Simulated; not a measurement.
The same path of C2H5NOS (10 atoms, charge 0, multiplicity 1) was run twice with different band settings. The coordinate that changes most is the dihedral S3–C2–C4–H10.

Method: RKS B3LYP-D4/6-31G* in the program.

Relaxed end points:

```xyz
10
Properties=species:S:1:pos:R:3
N -1.280 0.007 0.351
C 0.068 -0.356 -0.012
S 1.167 -0.467 1.483
C 0.774 0.603 -0.971
O 0.251 1.613 -1.381
H -1.286 0.976 0.669
H -1.865 -0.018 -0.485
H 0.062 -1.347 -0.485
H 0.389 -1.372 2.111
H 1.802 0.311 -1.276
```

```xyz
10
Properties=species:S:1:pos:R:3
N -1.260 -0.103 0.250
C 0.157 -0.368 0.022
S 1.114 -0.289 1.589
C 0.768 0.629 -0.958
O 1.704 1.359 -0.731
H -1.395 0.852 0.578
H -1.800 -0.229 -0.606
H 0.239 -1.370 -0.417
H 0.334 -1.202 2.206
H 0.222 0.671 -1.929
```

Common settings: movable images 5; climbing image yes; spring 5.0 eV/Å²; start path through a guess of the saddle point; force threshold 0.05 eV/Å; end points relaxed.

| run | optimiser | iteration limit |
| --- | --- | --- |
| 1 | quadratic models (default) | 57 |
| 2 | lbfgs | 60 |

Question: What does each run give, and how far can it be trusted?

Answer: Run 1: converged after 9 iterations, highest image 0.134 eV above the first end. A vibrational analysis at the climbing image gives one clearly imaginary mode, 137i cm⁻¹: a first-order saddle point.
Run 2: converged after 41 iterations, highest image 0.143 eV above the first end. The order of the stationary point at the top wasn't checked.

Wall-clock times: B3LYP-D4/6-31G* relaxation (2 runs, 10 atoms), 59 to 81 s each; B3LYP-D4/6-31G* vibrational analysis, 3.1 min; B3LYP-D4/6-31G* path search (2 runs, 10 atoms), 3.8 to 15 min each. They ran on one thread of Arm Neoverse V1. The times give a sense of scale, and aren't a controlled comparison. The hosts were shared, so the times are rough. The program was a development build.
